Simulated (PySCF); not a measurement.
Molecule: `C=C[N+]#[C-]`, C₃H₃N.

Mapped SMILES: `[C-:1]#[N+:2][CH:3]=[CH2:4]` (H(Xn): hydrogen on atom n). Ha(C4) is cis to N2; Hb(C4) is trans to N2.

Geometry PBE0-D3(BJ)/def2-SVP throughout; GIAO in PySCF 2.14.0 with density-fitted response routines, gas phase, one conformer, non-relativistic; equivalent atoms averaged; functional PBE0.

For orientation, aug-cc-pVDZ gives these shifts δ (against TMS, NH3 at the same level): C1 182.6, C4 120.4, C3 120.3, N2 187.4, H(C3) 6.24, Ha(C4) 5.86, Hb(C4) 5.61 ppm.

A run gave: C1 176.3, C4 120.6, C3 118.7, N2 179.5, H(C3) 6.49, Ha(C4) 6.14, Hb(C4) 5.79 ppm (shifts δ (against TMS, NH3 at the same level)).

Q: Which basis set was used in that run?
A. 6-311+G(2d,p)
B. cc-pVTZ
C. STO-3G
D. pcSseg-2
E. 6-31G

A: E. C3 tells them apart best: 6-31G gives 118.7, STO-3G gives 104.6, 6-311+G(2d,p) gives 125.1, pcSseg-2 gives 130.2, cc-pVTZ gives 125.2 ppm.

Timing: 6 timed runs behind this (inputs of 7 atoms) needed 1.2 to 11 s of wall time each (median 5 s), on one thread of various Arm Neoverse and Intel Xeon processors. The hosts were shared with other jobs, which can slow a run.
